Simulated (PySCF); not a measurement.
Gas-phase reaction: B2H6 + 5 F2 → 2 BF2 + 6 HF

Computed with PySCF and rigid-rotor harmonic-oscillator thermochemistry at 1 bar. † marks an energy on the PBE0/def2-TZVP geometry and frequencies; other levels use their own. CCSD(T) freezes the core. 6-31G* has spherical d functions here. Open shells (unrestricted): BF2 (multiplicity 2); the rest are closed-shell singlets. B3LYP is the form with VWN-RPA correlation. CCSD(T) isn't extrapolated to the basis-set limit.

PBE/def2-SVP gives ΔH°(298 K) = -2338 kJ.

What do B3LYP/6-31G*, BLYP/def2-TZVP†, CCSD(T)/def2-TZVPP† give?

B3LYP/6-31G*: -2265 kJ; BLYP/def2-TZVP†: -2467 kJ; CCSD(T)/def2-TZVPP†: -2653 kJ. For scale, ΔH°(298 K) is -2338 kJ at this level, -2581 kJ at ωB97M-V/def2-TZVP†, and runs from -2994 to -1630 kJ over the 20 levels computed († marks an energy on the PBE0/def2-TZVP geometry).
